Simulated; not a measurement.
# A workflow on Si2H6O (disiloxane)

Wanted: a structure relaxation (singlet Si2H6O, wB97X-V/def2-SVP), then a structure relaxation (doublet Si2H6O+, U-wB97X-V/def2-SVP), then a structure relaxation (doublet Si2H6O−, U-wB97X-V/def2-SVP), then a geometry optimisation (doublet SiH3, U-wB97X-V/def2-SVP), then a structure relaxation (doublet SiH3O, U-wB97X-V/def2-SVP), then a geometry optimisation (doublet Si2H5O, U-wB97X-V/def2-SVP) of H6OSi2 and its partners. 

The results are computed with an electronic-structure code.

**1. The structure to begin with**

The species is Si2H6O (9 atoms), meant as a singlet with charge 0. As SMILES, `[SiH3]O[SiH3]`. The coordinates come from a PBE0-D4/def2-TZVP relaxation. The run starts from this shape.

Bond lengths: Si1–O2 1.634 Å, O2–Si3 1.634 Å, Si1–H4 1.487 Å, Si1–H5 1.483 Å, Si1–H6 1.487 Å, Si3–H7 1.483 Å, Si3–H8 1.486 Å, Si3–H9 1.487 Å. Some angles: Si1–O2–Si3 147.2°, O2–Si1–H4 110.2°, O2–Si1–H5 108.3°, O2–Si1–H6 110.2°, O2–Si3–H7 108.3°, O2–Si3–H8 110.2°, O2–Si3–H9 110.2°, H4–Si1–H5 109.6°, H4–Si1–H6 109.0°, H5–Si1–H6 109.6°.

**2. A structure relaxation at wB97X-V/def2-SVP (paw set gaussian, start density atoms) (run 1)**

Contents of run.yaml:

```yaml
crystal:
  periodic: [false, false, false]
  atoms:
    - {symbol: Si, position_ang: [-0.710290, 1.052660, -0.919520]}
    - {symbol: O, position_ang: [0.425550, 0.090990, -0.245380]}
    - {symbol: Si, position_ang: [0.775570, -1.038810, 0.881750]}
    - {symbol: H, position_ang: [-1.787270, 0.226580, -1.525660]}
    - {symbol: H, position_ang: [-0.060640, 1.872420, -1.970220]}
    - {symbol: H, position_ang: [-1.306170, 1.942760, 0.111330]}
    - {symbol: H, position_ang: [2.224270, -1.343130, 0.800010]}
    - {symbol: H, position_ang: [-0.009310, -2.275600, 0.628780]}
    - {symbol: H, position_ang: [0.448290, -0.527870, 2.238910]}
basis:
  gaussian:
    orbitals: def2-SVP
hamiltonian:
  xc: {name: wB97X-V}
relax: {}
```

Run with:

```console
$ dft run run.yaml --threads 1 --pin off --max-ram 3480MiB --events-out events.jsonl --progress --plain --runs-dir runs
```

Standard output, shortened:

```text
Warning: RAYON_NUM_THREADS=1 ignored (pool sized by the plan → 1); use --threads N
[...]
Functional definition: wB97X-V
  name "wB97X-V"
[...]
      + integral(e_c_pw_opposite_spin*poly(b97_u_opposite, cos0, cos1)) + vv10(b, c)
814 factors; integrals over basis functions are off by at most 4.0e-4 eV
330 factors; integrals over basis functions are off by at most 4.7e-7 eV
[...]
mean field -17891.82954520 eV, -657.5126082686 hartree, gradient 5.7e-5 eV, S^2 0.000000; 0 other end points of the search recorded, 0 dependent functions left out
[...]
reference -17891.82954334 eV, -657.5126082002 hartree; 21, 21 occupied and 59, 59 virtual orbitals, 814 factors
relax step   1: F+E_penalty+E_count = -17891.82954520 eV  Δ(F+E_penalty+E_count) = +0.000e0 eV  max|allowed force component| = 5.001e-1 eV/Å  Δτ_max = 0.0000 Å  (22 SCF iters, accepted)
[...]
relax step   3: F+E_penalty+E_count = -17891.85430606 eV  Δ(F+E_penalty+E_count) = -5.586e-3 eV  max|allowed force component| = 3.835e-2 eV/Å  Δτ_max = 0.0143 Å  (24 SCF iters, accepted)
[...]
relax step   4: F+E_penalty+E_count = -17891.85445713 eV  Δ(F+E_penalty+E_count) = -1.511e-4 eV  max|allowed force component| = 2.776e-3 eV/Å  Δτ_max = 0.0134 Å  (24 SCF iters, accepted)
814 factors; integrals over basis functions are off by at most 4.2e-4 eV
330 factors; integrals over basis functions are off by at most 4.7e-7 eV
[...]
mean field -17891.85445713 eV, -657.5135237649 hartree, gradient 2.3e-5 eV, S^2 0.000000; 1 other end points of the search recorded, 0 dependent functions left out
[...]
reference -17891.85445525 eV, -657.5135236961 hartree; 21, 21 occupied and 59, 59 virtual orbitals, 814 factors
Total energy: -17891.85445525 eV, -657.5135236961 hartree
Atom 0 at    -0.724027     1.071990    -0.935936 Å, force    -0.000312    -0.000351     0.000672 eV/Å
Atom 1 at     0.413432     0.090002    -0.236535 Å, force     0.000276     0.000107    -0.000114 eV/Å
Atom 2 at     0.789178    -1.057946     0.898501 Å, force    -0.000759     0.000276     0.000135 eV/Å
Atom 3 at    -1.807258     0.249789    -1.550928 Å, force    -0.001287    -0.001025    -0.000179 eV/Å
Atom 4 at    -0.064625     1.889852    -1.989076 Å, force     0.002776     0.000233    -0.001143 eV/Å
Atom 5 at    -1.326868     1.973973     0.089276 Å, force    -0.001038     0.000696     0.001042 eV/Å
Atom 6 at     2.243334    -1.358334     0.809017 Å, force     0.002299     0.000901    -0.001726 eV/Å
Atom 7 at     0.007982    -2.304989     0.649034 Å, force    -0.001264    -0.001060    -0.000142 eV/Å
Atom 8 at     0.468852    -0.554337     2.266646 Å, force    -0.000692     0.000222     0.001455 eV/Å
Dipole moment:    -0.067683    -0.014621     0.038854 e Å
```

It took 22 s on 1 thread of Intel Xeon 6975P-C (Granite Rapids), shared host; peak memory 0.24 GiB.

The path in brief:

| step | energy from the first frame kept (eV) | largest force (eV/Å) |
| --- | --- | --- |
| 1 | 0.0000 | 0.7274 |
| 2 | -0.0192 | 0.4379 |
| 3 | -0.0248 | 0.0463 |
| 4 | -0.0249 | 0.0030 |

After the run. Bond lengths: Si1–O2 1.657 Å, O2–Si3 1.657 Å, Si1–H4 1.493 Å, Si1–H5 1.488 Å, Si1–H6 1.493 Å, Si3–H7 1.488 Å, Si3–H8 1.493 Å, Si3–H9 1.493 Å. Some angles: Si1–O2–Si3 148.7°, O2–Si1–H4 110.2°, O2–Si1–H5 108.7°, O2–Si1–H6 110.2°, O2–Si3–H7 108.7°, O2–Si3–H8 110.2°, O2–Si3–H9 110.2°, H4–Si1–H5 109.4°, H4–Si1–H6 108.8°, H5–Si1–H6 109.5°.

**3. The doublet cation: a geometry optimisation at U-wB97X-V/def2-SVP (paw set gaussian, start density atoms) (run 2)**

Contents of in.yaml:

```yaml
crystal:
  periodic: [false, false, false]
  atoms:
    - {symbol: Si, position_ang: [-0.710290, 1.052660, -0.919520]}
    - {symbol: O, position_ang: [0.425550, 0.090990, -0.245380]}
    - {symbol: Si, position_ang: [0.775570, -1.038810, 0.881750]}
    - {symbol: H, position_ang: [-1.787270, 0.226580, -1.525660]}
    - {symbol: H, position_ang: [-0.060640, 1.872420, -1.970220]}
    - {symbol: H, position_ang: [-1.306170, 1.942760, 0.111330]}
    - {symbol: H, position_ang: [2.224270, -1.343130, 0.800010]}
    - {symbol: H, position_ang: [-0.009310, -2.275600, 0.628780]}
    - {symbol: H, position_ang: [0.448290, -0.527870, 2.238910]}
basis:
  gaussian:
    orbitals: def2-SVP
total_charge: 1
magnetization:
  spin_polarized: true
  initial_magnetization: 1
hamiltonian:
  xc: {name: wB97X-V}
relax: {}
```

Run with:

```console
$ dft run in.yaml --threads 1 --pin off --max-ram 3480MiB --events-out events.jsonl --progress --plain --runs-dir runs
```

Standard output, shortened:

```text
Warning: RAYON_NUM_THREADS=1 ignored (pool sized by the plan → 1); use --threads N
[...]
[... 2 set-up lines as earlier in the session ...]
[...]
      + integral(e_c_pw_opposite_spin*poly(b97_u_opposite, cos0, cos1)) + vv10(b, c)
814 factors; integrals over basis functions are off by at most 4.0e-4 eV
330 factors; integrals over basis functions are off by at most 4.7e-7 eV
[...]
mean field -17880.69445360 eV, -657.1034011999 hartree, gradient 2.2e-6 eV, S^2 0.761026; 6 other end points of the search recorded, 0 dependent functions left out
[...]
reference -17880.69445180 eV, -657.1034011338 hartree; 21, 20 occupied and 59, 60 virtual orbitals, 814 factors
relax step   1: F+E_penalty+E_count = -17880.69445360 eV  Δ(F+E_penalty+E_count) = +0.000e0 eV  max|allowed force component| = 2.359e0 eV/Å  Δτ_max = 0.0000 Å  (142 SCF iters, accepted)
[...]
Total energy: -17881.21268682 eV, -657.1224459192 hartree
Atom 0 at    -0.776737     1.180364    -0.959882 Å, force     0.005093    -0.000857     0.004205 eV/Å
Atom 1 at     0.281048     0.044660    -0.180209 Å, force     0.000452    -0.000712     0.001732 eV/Å
Atom 2 at     0.841612    -1.097606     1.002107 Å, force    -0.000193     0.005143    -0.001970 eV/Å
Atom 3 at    -1.710570     0.127473    -1.489485 Å, force    -0.003053    -0.001347    -0.000897 eV/Å
Atom 4 at     0.035783     1.822847    -2.013645 Å, force     0.000428     0.000873    -0.001719 eV/Å
Atom 5 at    -1.377786     2.039414     0.081039 Å, force    -0.001279    -0.000475    -0.000440 eV/Å
Atom 6 at     2.269449    -1.321231     0.694435 Å, force     0.001892    -0.000060    -0.000456 eV/Å
Atom 7 at    -0.049622    -2.210248     0.523838 Å, force    -0.002544    -0.002265    -0.000281 eV/Å
Atom 8 at     0.486821    -0.585672     2.341802 Å, force    -0.000797    -0.000300    -0.000175 eV/Å
Dipole moment:    -0.087580    -0.021657     0.046600 e Å
```

Run time: 2.4 min. Hardware: 1 thread of Intel Xeon 6975P-C (Granite Rapids), shared host; peak memory 0.37 GiB.

Step by step:

| step | energy from the first frame kept (eV) | largest force (eV/Å) |
| --- | --- | --- |
| 1 | 0.0000 | 3.1692 |
| 2 | -0.3209 | 1.5697 |
| 3 | -0.4263 | 0.7635 |
| 4 | -0.4782 | 0.3118 |
| 5 | -0.4901 | 0.5605 |
| 6 | -0.5093 | 0.1927 |
| 7 | -0.5132 | 0.2106 |
| 8 | -0.5160 | 0.0316 |
| 9 | -0.5165 | 0.0356 |
| 10 | -0.5149 | 0.1657 |
| 11 | -0.5173 | 0.0095 |
| 12 | -0.5179 | 0.0125 |
| 13 | -0.5179 | 0.0200 |
| 14 | -0.5182 | 0.0159 |
| 15 | -0.5182 | 0.0102 |
| 16 | -0.5182 | 0.0067 |

After the run. Bond lengths: Si1–O2 1.737 Å, O2–Si3 1.737 Å, Si1–H4 1.504 Å, Si1–H5 1.478 Å, Si1–H6 1.477 Å, Si3–H7 1.478 Å, Si3–H8 1.504 Å, Si3–H9 1.477 Å. Some angles: Si1–O2–Si3 158.8°, O2–Si1–H4 94.5°, O2–Si1–H5 105.6°, O2–Si1–H6 108.2°, O2–Si3–H7 105.6°, O2–Si3–H8 94.5°, O2–Si3–H9 108.2°, H4–Si1–H5 113.3°, H4–Si1–H6 113.7°, H5–Si1–H6 118.3°.

**4. The doublet anion: a structure relaxation at U-wB97X-V/def2-SVP (paw set gaussian, start density atoms) (run 3)**

Contents of molecule.yaml:

```yaml
crystal:
  periodic: [false, false, false]
  atoms:
    - {symbol: Si, position_ang: [-0.710290, 1.052660, -0.919520]}
    - {symbol: O, position_ang: [0.425550, 0.090990, -0.245380]}
    - {symbol: Si, position_ang: [0.775570, -1.038810, 0.881750]}
    - {symbol: H, position_ang: [-1.787270, 0.226580, -1.525660]}
    - {symbol: H, position_ang: [-0.060640, 1.872420, -1.970220]}
    - {symbol: H, position_ang: [-1.306170, 1.942760, 0.111330]}
    - {symbol: H, position_ang: [2.224270, -1.343130, 0.800010]}
    - {symbol: H, position_ang: [-0.009310, -2.275600, 0.628780]}
    - {symbol: H, position_ang: [0.448290, -0.527870, 2.238910]}
basis:
  gaussian:
    orbitals: def2-SVP
total_charge: -1
relax: {}
magnetization:
  spin_polarized: true
  initial_magnetization: 1
hamiltonian:
  xc: {name: wB97X-V}
```

Run with:

```console
$ dft run molecule.yaml --threads 1 --pin off --max-ram 3480MiB --events-out events.jsonl --progress --plain --runs-dir runs
```

Standard output, shortened:

```text
Warning: RAYON_NUM_THREADS=1 ignored (pool sized by the plan → 1); use --threads N
[...]
[... 2 set-up lines as earlier in the session ...]
[...]
      + integral(e_c_pw_opposite_spin*poly(b97_u_opposite, cos0, cos1)) + vv10(b, c)
815 factors; integrals over basis functions are off by at most 4.0e-4 eV
330 factors; integrals over basis functions are off by at most 4.7e-7 eV
[...]
mean field -17889.37403259 eV, -657.4223698445 hartree, gradient 1.8e-5 eV, S^2 0.752637; 2 other end points of the search recorded, 0 dependent functions left out
[...]
reference -17889.37403111 eV, -657.4223697902 hartree; 22, 21 occupied and 58, 59 virtual orbitals, 815 factors
relax step   1: F+E_penalty+E_count = -17889.37403259 eV  Δ(F+E_penalty+E_count) = +0.000e0 eV  max|allowed force component| = 1.389e0 eV/Å  Δτ_max = 0.0000 Å  (42 SCF iters, accepted)
[...]
Total energy: -17890.37021216 eV, -657.4589787682 hartree
Atom 0 at    -0.629283     0.884401    -0.761280 Å, force     0.002117     0.000193    -0.001271 eV/Å
Atom 1 at     0.949140     0.228197    -0.517968 Å, force    -0.000524    -0.000228     0.000070 eV/Å
Atom 2 at     0.627578    -0.884667     0.762391 Å, force     0.001918     0.000352    -0.001363 eV/Å
Atom 3 at    -1.763282     0.137449    -1.449390 Å, force    -0.000988    -0.000830    -0.000381 eV/Å
Atom 4 at    -0.240822     1.839107    -1.893623 Å, force     0.000227    -0.000603     0.000841 eV/Å
Atom 5 at    -1.290275     1.879717     0.181972 Å, force    -0.000613     0.000736     0.001333 eV/Å
Atom 6 at     2.062225    -1.402201     0.898477 Å, force    -0.000789     0.000611    -0.000370 eV/Å
Atom 7 at    -0.094300    -2.211521     0.573432 Å, force    -0.000729    -0.001030    -0.000209 eV/Å
Atom 8 at     0.379018    -0.470481     2.205989 Å, force    -0.000618     0.000799     0.001350 eV/Å
Dipole moment:    -0.019925    -0.004739     0.010976 e Å
```

It took 96 s on 1 thread of Intel Xeon 6975P-C (Granite Rapids), shared host; peak memory 0.35 GiB.

Step by step:

| step | energy from the first frame kept (eV) | largest force (eV/Å) |
| --- | --- | --- |
| 1 | 0.0000 | 1.6270 |
| 2 | -0.1166 | 1.3146 |
| 3 | -0.4574 | 1.1703 |
| 4 | -0.3850 | 0.9464 |
| 5 | -0.6389 | 0.6403 |
| 6 | -0.7259 | 0.2929 |
| 7 | -0.8560 | 0.6555 |
| 8 | -0.9665 | 0.6841 |
| 9 | -0.9799 | 0.3211 |
| 10 | -0.9957 | 0.0484 |
| 11 | -0.9961 | 0.0121 |
| 12 | -0.9962 | 0.0025 |

After the run. Bond lengths: Si1–O2 1.727 Å, O2–Si3 1.727 Å, Si1–H4 1.522 Å, Si1–H5 1.531 Å, Si1–H6 1.522 Å, Si3–H7 1.531 Å, Si3–H8 1.522 Å, Si3–H9 1.522 Å. Some angles: Si1–O2–Si3 100.3°, O2–Si1–H4 123.9°, O2–Si1–H5 96.3°, O2–Si1–H6 123.9°, O2–Si3–H7 96.3°, O2–Si3–H8 123.9°, O2–Si3–H9 123.9°, H4–Si1–H5 99.2°, H4–Si1–H6 106.1°, H5–Si1–H6 99.2°.

(Continued in part 2 of 2.)
